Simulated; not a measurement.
**Strength of the C–C bond: C3H6O → C2H3O + CH3**

Species: C3H6O `C[C](C)[O]`, triplet; C2H3O (acetyl radical) `C[C]=O`, doublet; CH3 (methyl radical) `[CH3]`, doublet. 

Shapes, held fixed at every level: PBE0-D4/def2-TZVP. Programs: an electronic-structure code. The zero-point and thermal change to 298 K, harmonic and unscaled (PBE0-D4/def2-TZVP), is -15.3 kJ/mol.

Task: Estimate ΔH(298 K) of this reaction.

Result: The highest level, CCSD(T)/CBS estimate, gives ΔH(298 K) = +12.8 kJ/mol; the levels span +3.8 to +39.7. A fragment pairs its electrons up again, so this isn't a typical strength of such a bond. The column of differences is taken from that level and isn't an error. No measured value is set beside it here. Open shells run unrestricted unless RO is named. The CBS estimate extrapolates MP2 from def2-TZVPP and def2-QZVPP and adds CCSD(T) − MP2 in the triple-zeta set or, for some species, extrapolates the CCSD(T) correlation energy itself, cores frozen.

```
                level                    kind  ΔH(298 K) (kJ/mol)  less CCSD(T)/CBS estimate
          HF/def2-SVP            Hartree–Fock               +34.7                      +21.9
  B3LYP-D4/def2-TZVPP           global hybrid               +20.1                       +7.3
  BHLYP-D4/def2-TZVPP           global hybrid               +32.9                      +20.1
r2SCAN0-D4/def2-TZVPP           global hybrid               +39.7                      +26.9
   wB97X-V/def2-TZVPP  range-separated hybrid               +32.3                      +19.5
    B2PLYP/def2-TZVPP           double hybrid                +3.8                       -9.0
     CCSD(T)/def2-SVP   coupled cluster or CI               +16.6                       +3.8
 CCSD(T)/CBS estimate   coupled cluster or CI               +12.8                        0.0
```

Cost: 21 of the runs behind this (inputs of 4 to 10 atoms) took 0.35 s to 2.3 min of wall time each (median 3.2 s), on 2 to 4 threads of Intel Xeon Platinum 8259CL (where recorded). Among them: BHLYP-D4/def2-TZVPP single point (3 runs), 0.35 to 7 s each; r2SCAN0-D4/def2-TZVPP single point (3 runs), 0.85 to 7 s each; CCSD(T)/def2-SVP single point (3 runs), 0.4 to 9.5 s each; PBE0-D4/def2-TZVP vibrational analysis (3 runs), 3.1 s to 2.3 min each. The times give a sense of scale, and aren't a controlled comparison. Some hosts were shared with other jobs. The program was a development build.
